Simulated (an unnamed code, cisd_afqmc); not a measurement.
Reaction: C2H2 (acetylene, SMILES C#C) → C2H2+ (parent SMILES C#C, doublet) + e-
Each species at its own B3LYP-D3(BJ)/def2-TZVP minimum (unnamed code).

Property: adiabatic ionisation energy (0 K, harmonic B3LYP-D3(BJ) zero-point energies), in eV. UHF or UKS for unpaired electrons; spin-orbit terms are left out. Cores are frozen in correlated methods. Rows without X2C or -DK are non-relativistic. The Monte Carlo rows (phaseless AFQMC, CISD trial, step 0.005/hartree) carry one-sigma bars that omit the constraint's bias. Outlying blocks are dropped, and bars are widened where a walk drifts. Over all cases where full CI ran beside it in this data, AFQMC minus full CI had a median of +0.1 mEh and passed +0.4 mEh in a tenth of the cases. CBS(X,Y): correlation extrapolated as X^-3, Hartree-Fock from the larger set (Q,5: extrapolated as (X+1)exp(-9√X)). A bracket is a step between two methods taken in the basis named. Functionals run without relativity, which enters their misses. 'core' is core correlation in cc-pwCVTZ, 'X2C' scalar relativity in cc-pVTZ-DK, both at CCSD(T).

| level | program | adiabatic ionisation energy (eV) | difference against the last row |
|---|---|---|---|
| CAM-B3LYP/def2-TZVPD | unnamed code | 11.24 | -0.16 |
| wB97X-V/def2-TZVPD | unnamed code | 11.16 | -0.24 |
| wB97M-V/def2-TZVPD | unnamed code | 11.16 | -0.24 |
| CCSD/cc-pVDZ | unnamed code | 10.87 | -0.53 |
| CCSD(T)/cc-pVQZ | unnamed code | 11.33 | -0.07 |
| CCSD(T)/cc-pV5Z | unnamed code | 11.36 | -0.04 |
| CCSD(T)/CBS(cc-pVQZ,cc-pV5Z) | unnamed code | 11.39 | -0.01 |
| CCSDT(Q)/cc-pVDZ | unnamed code | 10.96 | -0.44 |
| CCSDTQ/cc-pVDZ | unnamed code | 10.95 | -0.45 |
| CCSD(T)/CBS(cc-pVQZ,cc-pV5Z) + [CCSDTQ - CCSD(T)]/cc-pVDZ + core + X2C | unnamed code | 11.40 | 0.00 |
| CCSD(T)/CBS(cc-pVQZ,cc-pV5Z) + [AFQMC/CISD - CCSD(T)]/cc-pVTZ + core + X2C | unnamed code + cisd_afqmc | 11.43 ± 0.02 | 0.03 |
| CCSD(T)/CBS(cc-pVQZ,cc-pV5Z) + [CCSDT(Q) - CCSD(T)]/cc-pVTZ + [CCSDTQ - CCSDT(Q)]/cc-pVDZ + core + X2C | unnamed code | 11.40 | 0.00 |
